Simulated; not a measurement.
# Molecular dynamics of AlClH₂O

input.yaml

```yaml
crystal:
  periodic: [false, false, false]
  atoms:
    - { symbol: Al, position_ang: [-0.068446, -0.0749, -0.057173] }
    - { symbol: Cl, position_ang: [0.150452, -0.070745, 2.029806] }
    - { symbol: O, position_ang: [1.25547, -0.420257, -1.025448] }
    - { symbol: H, position_ang: [2.133073, -0.623329, -0.719493] }
    - { symbol: H, position_ang: [-1.438648, 0.237331, -0.712592] }
basis:
  gaussian: { orbitals: def2-mTZVP }
hamiltonian:
  xc: { name: BHLYP }
md:
  timestep: 0.5
  n_steps: 166
  ensemble: nve
  temperature: 700.0
  initial_velocities: maxwell_boltzmann
  seed: 218280
```

Run as:

```bash
$ dft run input.yaml --threads 2 --pin off --max-ram 3072MiB --backend cpu --events-out ev --progress --plain --runs-dir out
```

It starts from a relaxed structure.

Output, in part (one step line in 6, the closing report, with atoms numbered from 0):

```
md step     0: t =     0.00 fs  T =   700.0 K  F+E_penalty+E_count = -21202.70092597 eV  E_kin = 0.271446 eV  conserved = -21202.42947997 eV  (25 SCF iters)
md step     6: t =     3.00 fs  T =   625.9 K  F+E_penalty+E_count = -21202.67193612 eV  E_kin = 0.242715 eV  conserved = -21202.42922132 eV  (24 SCF iters)
md step    12: t =     6.00 fs  T =   521.6 K  F+E_penalty+E_count = -21202.63147703 eV  E_kin = 0.202262 eV  conserved = -21202.42921497 eV  (24 SCF iters)
md step    18: t =     9.00 fs  T =   390.4 K  F+E_penalty+E_count = -21202.58072440 eV  E_kin = 0.151394 eV  conserved = -21202.42933028 eV  (26 SCF iters)
md step    24: t =    12.00 fs  T =   309.2 K  F+E_penalty+E_count = -21202.54912931 eV  E_kin = 0.119908 eV  conserved = -21202.42922174 eV  (23 SCF iters)
md step    30: t =    15.00 fs  T =   313.3 K  F+E_penalty+E_count = -21202.55057718 eV  E_kin = 0.121500 eV  conserved = -21202.42907709 eV  (24 SCF iters)
md step    36: t =    18.00 fs  T =   385.8 K  F+E_penalty+E_count = -21202.57893020 eV  E_kin = 0.149612 eV  conserved = -21202.42931787 eV  (31 SCF iters)
md step    42: t =    21.00 fs  T =   431.1 K  F+E_penalty+E_count = -21202.59660852 eV  E_kin = 0.167169 eV  conserved = -21202.42943970 eV  (31 SCF iters)
md step    48: t =    24.00 fs  T =   397.8 K  F+E_penalty+E_count = -21202.58347070 eV  E_kin = 0.154250 eV  conserved = -21202.42922119 eV  (31 SCF iters)
md step    54: t =    27.00 fs  T =   315.3 K  F+E_penalty+E_count = -21202.55140555 eV  E_kin = 0.122255 eV  conserved = -21202.42915089 eV  (24 SCF iters)
md step    60: t =    30.00 fs  T =   243.0 K  F+E_penalty+E_count = -21202.52364596 eV  E_kin = 0.094247 eV  conserved = -21202.42939896 eV  (24 SCF iters)
md step    66: t =    33.00 fs  T =   159.7 K  F+E_penalty+E_count = -21202.49131304 eV  E_kin = 0.061932 eV  conserved = -21202.42938087 eV  (24 SCF iters)
md step    72: t =    36.00 fs  T =    91.0 K  F+E_penalty+E_count = -21202.46439021 eV  E_kin = 0.035272 eV  conserved = -21202.42911831 eV  (24 SCF iters)
md step    78: t =    39.00 fs  T =    81.9 K  F+E_penalty+E_count = -21202.46088665 eV  E_kin = 0.031763 eV  conserved = -21202.42912369 eV  (23 SCF iters)
md step    84: t =    42.00 fs  T =   129.5 K  F+E_penalty+E_count = -21202.47958272 eV  E_kin = 0.050217 eV  conserved = -21202.42936570 eV  (24 SCF iters)
md step    90: t =    45.00 fs  T =   192.6 K  F+E_penalty+E_count = -21202.50402696 eV  E_kin = 0.074705 eV  conserved = -21202.42932185 eV  (24 SCF iters)
md step    96: t =    48.00 fs  T =   264.0 K  F+E_penalty+E_count = -21202.53151788 eV  E_kin = 0.102377 eV  conserved = -21202.42914067 eV  (24 SCF iters)
md step   102: t =    51.00 fs  T =   320.7 K  F+E_penalty+E_count = -21202.55361319 eV  E_kin = 0.124376 eV  conserved = -21202.42923679 eV  (24 SCF iters)
md step   108: t =    54.00 fs  T =   358.5 K  F+E_penalty+E_count = -21202.56847183 eV  E_kin = 0.139015 eV  conserved = -21202.42945634 eV  (24 SCF iters)
md step   114: t =    57.00 fs  T =   342.2 K  F+E_penalty+E_count = -21202.56196682 eV  E_kin = 0.132717 eV  conserved = -21202.42925025 eV  (24 SCF iters)
md step   120: t =    60.00 fs  T =   345.8 K  F+E_penalty+E_count = -21202.56321728 eV  E_kin = 0.134097 eV  conserved = -21202.42911995 eV  (24 SCF iters)
md step   126: t =    63.00 fs  T =   403.3 K  F+E_penalty+E_count = -21202.58573232 eV  E_kin = 0.156387 eV  conserved = -21202.42934553 eV  (24 SCF iters)
md step   132: t =    66.00 fs  T =   453.4 K  F+E_penalty+E_count = -21202.60522877 eV  E_kin = 0.175808 eV  conserved = -21202.42942046 eV  (31 SCF iters)
md step   138: t =    69.00 fs  T =   462.3 K  F+E_penalty+E_count = -21202.60841575 eV  E_kin = 0.179272 eV  conserved = -21202.42914343 eV  (31 SCF iters)
md step   144: t =    72.00 fs  T =   515.2 K  F+E_penalty+E_count = -21202.62898784 eV  E_kin = 0.199784 eV  conserved = -21202.42920416 eV  (31 SCF iters)
md step   150: t =    75.00 fs  T =   556.0 K  F+E_penalty+E_count = -21202.64501851 eV  E_kin = 0.215613 eV  conserved = -21202.42940542 eV  (31 SCF iters)
md step   156: t =    78.00 fs  T =   570.7 K  F+E_penalty+E_count = -21202.65064628 eV  E_kin = 0.221313 eV  conserved = -21202.42933328 eV  (24 SCF iters)
md step   162: t =    81.00 fs  T =   548.7 K  F+E_penalty+E_count = -21202.64190805 eV  E_kin = 0.212782 eV  conserved = -21202.42912595 eV  (26 SCF iters)
md step   166: t =    83.00 fs  T =   534.4 K  F+E_penalty+E_count = -21202.63668913 eV  E_kin = 0.207246 eV  conserved = -21202.42944341 eV  (26 SCF iters)
Total energy: -21202.63684465 eV, -779.1825323775 hartree
Atom 0 at    -0.048136    -0.063953    -0.048353 Å, force     0.302128    -0.436228    -0.256118 eV/Å
Atom 1 at     0.138137    -0.068372     2.041256 Å, force     0.001963     0.088823    -0.042013 eV/Å
Atom 2 at     1.245776    -0.430843    -1.043123 Å, force    -0.144920     0.100166    -0.109828 eV/Å
Atom 3 at     2.162626    -0.680992    -1.035963 Å, force    -0.184193     0.101690     0.285463 eV/Å
Atom 4 at    -1.424879     0.086544    -0.754350 Å, force     0.025022     0.145549     0.122495 eV/Å
Dipole moment:     0.192977     0.009709    -0.203300 e Å
```

All steps were run. The conserved energy stayed within 0.085 meV per atom of its start (net change 0.0074 meV per atom), so the integration is sound. Over the second half the temperature averaged 0.57 of the 700 K drawn at the start: a run that starts near a minimum puts about half its kinetic energy into the potential. A run of 0.083 ps of so small a system gives no equilibrium averages.

The same pairs are bonded in the first frame and the last. Pairs count as bonded within 1.25 times the sum of covalent radii (0.12 Å more for H–H).

Last frame:

```xyz
5
Properties=species:S:1:pos:R:3
Al -0.048 -0.064 -0.048
Cl 0.138 -0.068 2.041
O 1.246 -0.431 -1.043
H 2.163 -0.681 -1.036
H -1.425 0.086 -0.754
```

Time of the run: 3 min on 2 threads of Arm Neoverse V1, with other jobs on the host, peak memory 0.13 GiB.
